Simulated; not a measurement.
# Molecular dynamics of C₅H₈S

Input:

```yaml
crystal:
  periodic: [false, false, false]
  atoms:
    - { symbol: C, position_ang: [-1.99008, -0.673056, 0.304697] }
    - { symbol: C, position_ang: [-0.680076, -0.232973, -0.096973] }
    - { symbol: C, position_ang: [-0.38188, -0.380106, -1.530802] }
    - { symbol: S, position_ang: [-0.645455, -0.88855, -3.010008] }
    - { symbol: C, position_ang: [0.528091, -0.054356, 0.896359] }
    - { symbol: C, position_ang: [1.747337, 0.68032, 0.278836] }
    - { symbol: H, position_ang: [-2.643337, 0.030584, 0.844685] }
    - { symbol: H, position_ang: [-2.505855, -1.414886, -0.321642] }
    - { symbol: H, position_ang: [-0.585281, 0.895168, -0.727257] }
    - { symbol: H, position_ang: [0.828919, -1.069683, 1.231643] }
    - { symbol: H, position_ang: [0.157085, 0.488789, 1.790326] }
    - { symbol: H, position_ang: [2.591075, 0.694665, 0.992961] }
    - { symbol: H, position_ang: [1.488649, 1.724951, 0.02181] }
    - { symbol: H, position_ang: [2.077906, 0.170034, -0.645737] }
basis:
  gaussian: { orbitals: STO-3G }
hamiltonian:
  xc: pbe
  dispersion: d4
md:
  timestep: 0.5
  n_steps: 200
  ensemble: nve
  temperature: 100.0
  initial_velocities: maxwell_boltzmann
  seed: 5827
```

Command:

```bash
$ dft run input.yaml --threads 1 --pin off --max-ram 2048MiB --backend cpu --events-out ev --progress --plain --runs-dir out
```

It starts at the highest image of a converged band. Of that band: Neighbouring images differ by up to 3.6 eV, so the band resolves the path poorly. A vibrational analysis at the climbing image gives one clearly imaginary mode, 1419i cm⁻¹: a first-order saddle point.

Output, in part (step lines, the closing report, with atoms numbered from 0):

```
md step     0: t =     0.00 fs  T =   100.0 K  F+E_penalty+E_count = -15949.69254699 eV  E_kin = 0.155112 eV  conserved = -15949.53743499 eV  (43 SCF iters)
md step     1: t =     0.50 fs  T =    97.5 K  F+E_penalty+E_count = -15949.68860444 eV  E_kin = 0.151224 eV  conserved = -15949.53738084 eV  (26 SCF iters)
md step     2: t =     1.00 fs  T =    90.8 K  F+E_penalty+E_count = -15949.67805552 eV  E_kin = 0.140842 eV  conserved = -15949.53721386 eV  (26 SCF iters)
md step     3: t =     1.50 fs  T =    81.6 K  F+E_penalty+E_count = -15949.66354681 eV  E_kin = 0.126557 eV  conserved = -15949.53698946 eV  (26 SCF iters)
md step     4: t =     2.00 fs  T =    72.1 K  F+E_penalty+E_count = -15949.64860352 eV  E_kin = 0.111816 eV  conserved = -15949.53678769 eV  (25 SCF iters)
md step     5: t =     2.50 fs  T =    64.3 K  F+E_penalty+E_count = -15949.63638777 eV  E_kin = 0.099708 eV  conserved = -15949.53667945 eV  (25 SCF iters)
md step     6: t =     3.00 fs  T =    59.3 K  F+E_penalty+E_count = -15949.62860777 eV  E_kin = 0.091915 eV  conserved = -15949.53669326 eV  (26 SCF iters)
md step     7: t =     3.50 fs  T =    56.9 K  F+E_penalty+E_count = -15949.62507742 eV  E_kin = 0.088275 eV  conserved = -15949.53680281 eV  (26 SCF iters)
[... lines left out ...]
Total energy: -15950.63000817 eV, -586.1748410747 hartree
Atom 0 at    -1.902164    -0.771579     0.069653 Å, force     0.295093    -2.341726     0.247812 eV/Å
Atom 1 at    -0.799097     0.077069     0.047664 Å, force    -0.116241     3.205602    -0.547665 eV/Å
Atom 2 at    -0.461518     0.024722    -1.798365 Å, force     0.783242     0.544621     0.970893 eV/Å
Atom 3 at    -0.696583    -1.034414    -2.948223 Å, force    -0.179901    -0.386557    -0.419341 eV/Å
Atom 4 at     0.548131    -0.085326     0.863994 Å, force     0.508607    -1.796101    -0.442900 eV/Å
Atom 5 at     1.921068     0.595467     0.448837 Å, force    -0.968927     0.861005     0.056157 eV/Å
Atom 6 at    -2.935275    -0.414249    -0.013575 Å, force     0.025491     0.146191    -0.224210 eV/Å
Atom 7 at    -1.719960    -1.862175    -0.120150 Å, force    -0.416120     0.610632     0.550843 eV/Å
Atom 8 at    -1.156444     1.150584     0.089526 Å, force     0.476837    -0.461976     0.172105 eV/Å
Atom 9 at     0.734559    -1.196882     0.825063 Å, force     0.033260     0.492053     0.425385 eV/Å
Atom 10 at     0.354102     0.192398     1.938547 Å, force    -0.190111    -0.164639    -0.625778 eV/Å
Atom 11 at     2.720404     0.171582     1.098680 Å, force    -0.171420     0.019691    -0.303990 eV/Å
Atom 12 at     1.873169     1.700263     0.657246 Å, force     0.060141    -0.622233    -0.247407 eV/Å
Atom 13 at     2.175444     0.453301    -0.628219 Å, force    -0.139951    -0.106563     0.388093 eV/Å
Dipole moment:     0.069459    -0.063496    -0.061280 e Å
```

The steps, from the saved trajectory:

| time (fs) | T (K) | potential energy less start (eV) | conserved less start (meV/atom) |
| --- | --- | --- | --- |
| 0.0 | 100 | 0.000 | 0.00 |
| 3.0 | 59 | 0.064 | 0.05 |
| 6.0 | 51 | 0.077 | 0.04 |
| 9.0 | 106 | -0.008 | 0.04 |
| 12.0 | 224 | -0.191 | 0.05 |
| 15.0 | 399 | -0.464 | -0.03 |
| 18.0 | 458 | -0.555 | 0.02 |
| 21.0 | 492 | -0.608 | 0.00 |
| 24.0 | 541 | -0.684 | 0.04 |
| 27.0 | 699 | -0.929 | 0.00 |
| 30.0 | 813 | -1.106 | -0.03 |
| 33.0 | 779 | -1.053 | -0.01 |
| 36.0 | 635 | -0.830 | 0.01 |
| 39.0 | 510 | -0.635 | 0.04 |
| 42.0 | 496 | -0.613 | 0.02 |
| 45.0 | 527 | -0.662 | 0.00 |
| 48.0 | 519 | -0.649 | 0.02 |
| 51.0 | 515 | -0.644 | 0.00 |
| 54.0 | 505 | -0.628 | 0.04 |
| 57.0 | 571 | -0.730 | 0.01 |
| 60.0 | 646 | -0.847 | 0.00 |
| 63.0 | 653 | -0.857 | -0.02 |
| 66.0 | 513 | -0.641 | 0.01 |
| 69.0 | 407 | -0.476 | 0.07 |
| 72.0 | 539 | -0.681 | 0.00 |
| 75.0 | 676 | -0.894 | -0.02 |
| 78.0 | 655 | -0.860 | -0.01 |
| 81.0 | 524 | -0.658 | 0.01 |
| 84.0 | 398 | -0.462 | 0.05 |
| 87.0 | 395 | -0.457 | 0.01 |
| 90.0 | 426 | -0.505 | 0.02 |
| 93.0 | 455 | -0.550 | 0.01 |
| 96.0 | 516 | -0.645 | 0.03 |
| 99.0 | 667 | -0.880 | -0.01 |

All steps were run. The conserved energy stayed within 0.07 meV per atom of its start (net change -0.017 meV per atom), so the integration is sound. The system heated up, since it started high on the potential surface and ran downhill. A run of 0.1 ps of so small a system gives no equilibrium averages. The orbitals stay closed-shell, which can raise the energy where a bond breaks towards radicals; this wasn't checked here. Limits of this set-up: minimal basis.

The step under study would form C2–H9 and break C3–H9. These pairs go: C2–H9 1.30 → 1.13 Å, C3–H9 1.52 → 2.31 Å. In the last frame they stand as after the step (other bonds may differ from the relaxed reactants and products). It ends as one piece, C5H8S. Pairs count as bonded within 1.25 times the sum of covalent radii (0.12 Å more for H–H).

Last frame:

```xyz
14
Properties=species:S:1:pos:R:3
C -1.902 -0.772 0.070
C -0.799 0.077 0.048
C -0.462 0.025 -1.798
S -0.697 -1.034 -2.948
C 0.548 -0.085 0.864
C 1.921 0.596 0.449
H -2.935 -0.414 -0.014
H -1.720 -1.862 -0.120
H -1.156 1.151 0.089
H 0.735 -1.197 0.825
H 0.354 0.192 1.938
H 2.720 0.172 1.099
H 1.873 1.700 0.657
H 2.175 0.453 -0.628
```

The run took 11 min on 1 thread of Arm Neoverse V1, with other jobs on the host, peak memory 0.097 GiB.
